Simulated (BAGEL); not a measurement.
# doublet C5H10O+: levels of theory compared

Wanted: a comparison of 3 runs (UHF/STO-3G, UHF/3-21G, ROHF/6-31G*) of doublet C5H10O+. 

The calculation is run with BAGEL 1.2.2.

2 further runs of the same task are left out: 2 set aside as unsound or not needed. Runs told in other sessions of the task aren't counted.

### Step 1. Starting point

C5H10O+ has 16 atoms, charge +1, and is taken as a doublet. As SMILES of the parent species, `CC1(C)COC1`. The shape is that of a PBE0-D4/def2-TZVP optimisation. That shape belongs to the parent species and isn't relaxed for this state.

Bond lengths: C1–C2 1.514 Å, C2–C3 1.514 Å, C2–C4 1.540 Å, C4–O5 1.432 Å, C2–C6 1.540 Å, O5–C6 1.432 Å, C1–H7 1.094 Å, C1–H8 1.093 Å, C1–H9 1.094 Å, C3–H10 1.093 Å, C3–H11 1.094 Å, C3–H12 1.094 Å, C4–H13 1.096 Å, C4–H14 1.096 Å, C6–H15 1.096 Å, C6–H16 1.096 Å. Some angles: C1–C2–C3 111.8°, C1–C2–C4 114.7°, C1–C2–C6 114.7°, C3–C2–C4 114.7°, C3–C2–C6 114.7°, C4–C2–C6 83.7°, C2–C4–O5 92.3°, C4–O5–C6 91.7°, C2–C6–O5 92.3°, C2–C1–H7 110.9°.

### Step 2. A single-point energy at UHF/STO-3G (density fitting with cc-pvqz-jkfit) (run 1)

Contents of hf.json:

```json
{ "bagel": [

{
  "title": "molecule",
  "basis": "sto-3g",
  "df_basis": "cc-pvqz-jkfit",
  "angstrom": true,
  "geometry": [
    { "atom": "C", "xyz": [   -0.657850,   -1.115850,    0.862780 ] },
    { "atom": "C", "xyz": [    0.033930,   -0.046160,    0.043890 ] },
    { "atom": "C", "xyz": [    1.533530,   -0.059010,    0.255220 ] },
    { "atom": "C", "xyz": [   -0.406540,    0.022110,   -1.430250 ] },
    { "atom": "O", "xyz": [   -0.979750,    1.322990,   -1.258130 ] },
    { "atom": "C", "xyz": [   -0.614490,    1.348310,    0.126220 ] },
    { "atom": "H", "xyz": [   -0.292980,   -2.111350,    0.593200 ] },
    { "atom": "H", "xyz": [   -1.738850,   -1.098530,    0.704100 ] },
    { "atom": "H", "xyz": [   -0.471090,   -0.972040,    1.931070 ] },
    { "atom": "H", "xyz": [    2.023590,    0.715560,   -0.339710 ] },
    { "atom": "H", "xyz": [    1.960190,   -1.024920,   -0.030760 ] },
    { "atom": "H", "xyz": [    1.781460,    0.115220,    1.306400 ] },
    { "atom": "H", "xyz": [    0.407120,    0.028380,   -2.164480 ] },
    { "atom": "H", "xyz": [   -1.156920,   -0.718040,   -1.730870 ] },
    { "atom": "H", "xyz": [   -1.492200,    1.420260,    0.778690 ] },
    { "atom": "H", "xyz": [    0.070850,    2.173070,    0.352610 ] }
  ]
},
{
  "title": "uhf",
  "charge": 1,
  "nopen": 1
},
{
  "title": "print",
  "file": "orbitals.molden",
  "orbitals": true
}

]}
```

The run is started by

```
BAGEL_NUM_THREADS=1 BAGEL hf.json > hf.out
```

Output:

```text
* using 1 threads per process

  ===============================================================
  ===============================================================

  *** Geometry ***

  { "atom" : "C", "xyz" : [     -1.243156,     -2.108651,      1.630418 ] },
  { "atom" : "C", "xyz" : [      0.064118,     -0.087230,      0.082940 ] },
  { "atom" : "C", "xyz" : [      2.897952,     -0.111513,      0.482296 ] },
  { "atom" : "C", "xyz" : [     -0.768249,      0.041782,     -2.702781 ] },
  { "atom" : "O", "xyz" : [     -1.851459,      2.500089,     -2.377521 ] },
  { "atom" : "C", "xyz" : [     -1.161218,      2.547937,      0.238521 ] },
  { "atom" : "H", "xyz" : [     -0.553652,     -3.989873,      1.120986 ] },
  { "atom" : "H", "xyz" : [     -3.285950,     -2.075921,      1.330556 ] },
  { "atom" : "H", "xyz" : [     -0.890231,     -1.836889,      3.649193 ] },
  { "atom" : "H", "xyz" : [      3.824031,      1.352212,     -0.641959 ] },
  { "atom" : "H", "xyz" : [      3.704222,     -1.936818,     -0.058128 ] },
  { "atom" : "H", "xyz" : [      3.366472,      0.217734,      2.468738 ] },
  { "atom" : "H", "xyz" : [      0.769345,      0.053630,     -4.090274 ] },
  { "atom" : "H", "xyz" : [     -2.186262,     -1.356899,     -3.270870 ] },
  { "atom" : "H", "xyz" : [     -2.819849,      2.683902,      1.471511 ] },
  { "atom" : "H", "xyz" : [      0.133887,      4.106507,      0.666336 ] },

  Number of auxiliary basis functions:     1146

  Since a DF basis is specified, we compute 2- and 3-index integrals:
    o Being stored without compression. Storage requirement is 0.015 GB

  Number of basis functions:       40
  Number of electrons      :       48

    * METHOD: MOLECULE                             1.76

  *** Open-shell HF ***

  === Nuclear Repulsion ===
   257.9860478900

      * DIIS with orbital gradients will be used.

  === UHF iteration (sto-3g) ===
      0       -266.33623461          0.02437243           0.26
      1       -266.44725921          0.01018499           0.26
      2       -266.46723024          0.00411315           0.26
      3       -266.47292344          0.00240385           0.26
      4       -266.47530193          0.00047919           0.25
      5       -266.47536515          0.00014502           0.22
      6       -266.47538403          0.00003215           0.23
      7       -266.47538999          0.00001127           0.25
      8       -266.47539221          0.00000859           0.23
      9       -266.47539327          0.00000636           0.22
     10       -266.47539320          0.00000346           0.23
     11       -266.47539319          0.00000176           0.23
     12       -266.47539339          0.00000049           0.24
     13       -266.47539344          0.00000012           0.23
     14       -266.47539345          0.00000008           0.23
     15       -266.47539346          0.00000005           0.23
     16       -266.47539346          0.00000002           0.24
     17       -266.47539346          0.00000001           0.24
     18       -266.47539346          0.00000001           0.25
     19       -266.47539346          0.00000001           0.23
    * SCF iteration converged.

    * S^2 (UHF) is 0.7602

    * Permanent dipole moment:
           (    0.485685,    -0.648379,     0.617327) a.u.

    * METHOD: UHF                                  5.05

    * METHOD: PRINT                                0.00

  ===============================================================
```

Wall time 7.2 s (1 thread of Arm Neoverse V1, shared host); peak memory 0.13 GiB.

### Step 3. A single-point energy at UHF/3-21G (density fitting with cc-pvqz-jkfit) (run 2)

Contents of hf.json:

```json
{ "bagel" : [

{
  "title" : "molecule",
  "basis" : "3-21g",
  "df_basis" : "cc-pvqz-jkfit",
  "angstrom" : true,
  "geometry" : [
    { "atom" : "C", "xyz" : [      -0.657850,      -1.115850,       0.862780 ] },
    { "atom" : "C", "xyz" : [       0.033930,      -0.046160,       0.043890 ] },
    { "atom" : "C", "xyz" : [       1.533530,      -0.059010,       0.255220 ] },
    { "atom" : "C", "xyz" : [      -0.406540,       0.022110,      -1.430250 ] },
    { "atom" : "O", "xyz" : [      -0.979750,       1.322990,      -1.258130 ] },
    { "atom" : "C", "xyz" : [      -0.614490,       1.348310,       0.126220 ] },
    { "atom" : "H", "xyz" : [      -0.292980,      -2.111350,       0.593200 ] },
    { "atom" : "H", "xyz" : [      -1.738850,      -1.098530,       0.704100 ] },
    { "atom" : "H", "xyz" : [      -0.471090,      -0.972040,       1.931070 ] },
    { "atom" : "H", "xyz" : [       2.023590,       0.715560,      -0.339710 ] },
    { "atom" : "H", "xyz" : [       1.960190,      -1.024920,      -0.030760 ] },
    { "atom" : "H", "xyz" : [       1.781460,       0.115220,       1.306400 ] },
    { "atom" : "H", "xyz" : [       0.407120,       0.028380,      -2.164480 ] },
    { "atom" : "H", "xyz" : [      -1.156920,      -0.718040,      -1.730870 ] },
    { "atom" : "H", "xyz" : [      -1.492200,       1.420260,       0.778690 ] },
    { "atom" : "H", "xyz" : [       0.070850,       2.173070,       0.352610 ] }
  ]
},

{ "title" : "uhf", "charge" : 1, "nopen" : 1 },

{ "title" : "print", "file" : "orbitals.molden", "orbitals" : true }

]}
```

The run is started by

```
BAGEL_NUM_THREADS=1 BAGEL hf.json > hf.out
```

Output:

```text
* using 1 threads per process

  ===============================================================
  ===============================================================

  *** Geometry ***

  { "atom" : "C", "xyz" : [     -1.243156,     -2.108651,      1.630418 ] },
  { "atom" : "C", "xyz" : [      0.064118,     -0.087230,      0.082940 ] },
  { "atom" : "C", "xyz" : [      2.897952,     -0.111513,      0.482296 ] },
  { "atom" : "C", "xyz" : [     -0.768249,      0.041782,     -2.702781 ] },
  { "atom" : "O", "xyz" : [     -1.851459,      2.500089,     -2.377521 ] },
  { "atom" : "C", "xyz" : [     -1.161218,      2.547937,      0.238521 ] },
  { "atom" : "H", "xyz" : [     -0.553652,     -3.989873,      1.120986 ] },
  { "atom" : "H", "xyz" : [     -3.285950,     -2.075921,      1.330556 ] },
  { "atom" : "H", "xyz" : [     -0.890231,     -1.836889,      3.649193 ] },
  { "atom" : "H", "xyz" : [      3.824031,      1.352212,     -0.641959 ] },
  { "atom" : "H", "xyz" : [      3.704222,     -1.936818,     -0.058128 ] },
  { "atom" : "H", "xyz" : [      3.366472,      0.217734,      2.468738 ] },
  { "atom" : "H", "xyz" : [      0.769345,      0.053630,     -4.090274 ] },
  { "atom" : "H", "xyz" : [     -2.186262,     -1.356899,     -3.270870 ] },
  { "atom" : "H", "xyz" : [     -2.819849,      2.683902,      1.471511 ] },
  { "atom" : "H", "xyz" : [      0.133887,      4.106507,      0.666336 ] },

  Number of auxiliary basis functions:     1146

  Since a DF basis is specified, we compute 2- and 3-index integrals:
    o Being stored without compression. Storage requirement is 0.050 GB

  Number of basis functions:       74
  Number of electrons      :       48

    * METHOD: MOLECULE                             1.82

  *** Open-shell HF ***

  === Nuclear Repulsion ===
   257.9860478900

      * DIIS with orbital gradients will be used.

  === UHF iteration (3-21g) ===
      0       -268.01014738          0.02825771           0.46
      1       -268.12939392          0.01410340           0.45
      2       -268.15745985          0.00722485           0.45
      3       -268.16950847          0.00393046           0.46
      4       -268.17811238          0.00174142           0.43
      5       -268.18035483          0.00059959           0.48
      6       -268.18060977          0.00010779           0.45
      7       -268.18062681          0.00002676           0.45
      8       -268.18063030          0.00001129           0.47
      9       -268.18063171          0.00000531           0.46
     10       -268.18063247          0.00000279           0.45
     11       -268.18063269          0.00000196           0.45
     12       -268.18063277          0.00000139           0.44
     13       -268.18063278          0.00000101           0.43
     14       -268.18063278          0.00000081           0.47
     15       -268.18063278          0.00000057           0.45
     16       -268.18063278          0.00000034           0.45
     17       -268.18063279          0.00000010           0.48
     18       -268.18063279          0.00000003           0.46
     19       -268.18063279          0.00000002           0.46
     20       -268.18063279          0.00000002           0.46
     21       -268.18063279          0.00000001           0.45
    * SCF iteration converged.

    * S^2 (UHF) is 0.7617

    * Permanent dipole moment:
           (    0.250634,    -0.330396,     0.314989) a.u.

    * METHOD: UHF                                 10.48

    * METHOD: PRINT                                0.01

  ===============================================================
```

It took 13 s on 1 thread of Arm Neoverse V1, shared host; peak memory 0.23 GiB.

### Step 4. A single-point energy at ROHF/6-31G(d) (density fitting with cc-pvqz-jkfit, spherical functions) (run 3)

Contents of calc.json:

```json
{ "bagel" : [

{
  "title" : "molecule",
  "basis" : "6-31gs.json",
  "df_basis" : "cc-pvqz-jkfit",
  "angstrom" : true,
  "geometry" : [
    { "atom" : "C", "xyz" : [      -0.657850,      -1.115850,       0.862780 ] },
    { "atom" : "C", "xyz" : [       0.033930,      -0.046160,       0.043890 ] },
    { "atom" : "C", "xyz" : [       1.533530,      -0.059010,       0.255220 ] },
    { "atom" : "C", "xyz" : [      -0.406540,       0.022110,      -1.430250 ] },
    { "atom" : "O", "xyz" : [      -0.979750,       1.322990,      -1.258130 ] },
    { "atom" : "C", "xyz" : [      -0.614490,       1.348310,       0.126220 ] },
    { "atom" : "H", "xyz" : [      -0.292980,      -2.111350,       0.593200 ] },
    { "atom" : "H", "xyz" : [      -1.738850,      -1.098530,       0.704100 ] },
    { "atom" : "H", "xyz" : [      -0.471090,      -0.972040,       1.931070 ] },
    { "atom" : "H", "xyz" : [       2.023590,       0.715560,      -0.339710 ] },
    { "atom" : "H", "xyz" : [       1.960190,      -1.024920,      -0.030760 ] },
    { "atom" : "H", "xyz" : [       1.781460,       0.115220,       1.306400 ] },
    { "atom" : "H", "xyz" : [       0.407120,       0.028380,      -2.164480 ] },
    { "atom" : "H", "xyz" : [      -1.156920,      -0.718040,      -1.730870 ] },
    { "atom" : "H", "xyz" : [      -1.492200,       1.420260,       0.778690 ] },
    { "atom" : "H", "xyz" : [       0.070850,       2.173070,       0.352610 ] }
  ]
},

{ "title" : "rohf", "charge" : 1, "nopen" : 1 },

{ "title" : "print", "file" : "orbitals.molden", "orbitals" : true }

]}
```

The basis set 6-31G* is read from a file made from the Basis Set Exchange's data (not shown).

The run is started by

```
BAGEL_NUM_THREADS=1 BAGEL calc.json > calc.out
```

Output:

```text
* using 1 threads per process

  ===============================================================
  ===============================================================

  *** Geometry ***

  { "atom" : "C", "xyz" : [     -1.243156,     -2.108651,      1.630418 ] },
  { "atom" : "C", "xyz" : [      0.064118,     -0.087230,      0.082940 ] },
  { "atom" : "C", "xyz" : [      2.897952,     -0.111513,      0.482296 ] },
  { "atom" : "C", "xyz" : [     -0.768249,      0.041782,     -2.702781 ] },
  { "atom" : "O", "xyz" : [     -1.851459,      2.500089,     -2.377521 ] },
  { "atom" : "C", "xyz" : [     -1.161218,      2.547937,      0.238521 ] },
  { "atom" : "H", "xyz" : [     -0.553652,     -3.989873,      1.120986 ] },
  { "atom" : "H", "xyz" : [     -3.285950,     -2.075921,      1.330556 ] },
  { "atom" : "H", "xyz" : [     -0.890231,     -1.836889,      3.649193 ] },
  { "atom" : "H", "xyz" : [      3.824031,      1.352212,     -0.641959 ] },
  { "atom" : "H", "xyz" : [      3.704222,     -1.936818,     -0.058128 ] },
  { "atom" : "H", "xyz" : [      3.366472,      0.217734,      2.468738 ] },
  { "atom" : "H", "xyz" : [      0.769345,      0.053630,     -4.090274 ] },
  { "atom" : "H", "xyz" : [     -2.186262,     -1.356899,     -3.270870 ] },
  { "atom" : "H", "xyz" : [     -2.819849,      2.683902,      1.471511 ] },
  { "atom" : "H", "xyz" : [      0.133887,      4.106507,      0.666336 ] },

  Number of auxiliary basis functions:     1146

  Since a DF basis is specified, we compute 2- and 3-index integrals:
    o Being stored without compression. Storage requirement is 0.099 GB

  Number of basis functions:      104
  Number of electrons      :       48

    * METHOD: MOLECULE                             1.99

  *** Open-shell HF ***

  === Nuclear Repulsion ===
   257.9860478900

      * DIIS with orbital gradients will be used.

  === ROHF iteration (6-31gs.json) ===
      0       -269.44227320          0.02635350           0.68
      1       -269.58452032          0.01576512           0.67
      2       -269.61945953          0.01009842           0.69
      3       -269.64842736          0.00373348           0.68
      4       -269.65942521          0.00214243           0.70
      5       -269.66557457          0.00093316           0.68
      6       -269.66708034          0.00022771           0.70
      7       -269.66772149          0.00006485           0.68
      8       -269.66766004          0.00004453           0.71
      9       -269.66768820          0.00000638           0.68
     10       -269.66767953          0.00000175           0.68
     11       -269.66768238          0.00000121           0.70
     12       -269.66768292          0.00000104           0.68
     13       -269.66768286          0.00000079           0.68
     14       -269.66768262          0.00000044           0.69
     15       -269.66768282          0.00000014           0.70
     16       -269.66768281          0.00000007           0.68
     17       -269.66768279          0.00000003           0.71
     18       -269.66768278          0.00000001           0.69
     19       -269.66768278          0.00000001           0.71
    * SCF iteration converged.

    * S^2 (ROHF) is 0.7500

    * Permanent dipole moment:
           (    0.329287,    -0.437323,     0.416598) a.u.

    * METHOD: ROHF                                14.48

    * METHOD: PRINT                                0.03

  ===============================================================
```

Wall time 17 s (1 thread of Arm Neoverse V1, shared host); peak memory 0.32 GiB.

### Step 5. All runs side by side

```
run                                                                  level  energy (Eh)   ⟨S²⟩  wall time
  1                        UHF/STO-3G (density fitting with cc-pvqz-jkfit)  -266.475393  0.760      7.2 s
  2                         UHF/3-21G (density fitting with cc-pvqz-jkfit)  -268.180633  0.762       13 s
  3  ROHF/6-31G* (density fitting with cc-pvqz-jkfit, spherical functions)  -269.667683  0.750       17 s
```

### Step 6. What came out

```
           quantity          value
run 3: total energy  -269.66768 Eh
        run 3: ⟨S²⟩          0.750
```

What this shows: In run 1 the basis is minimal, so the values are rough. All runs together took 37 s, the longest 17 s.
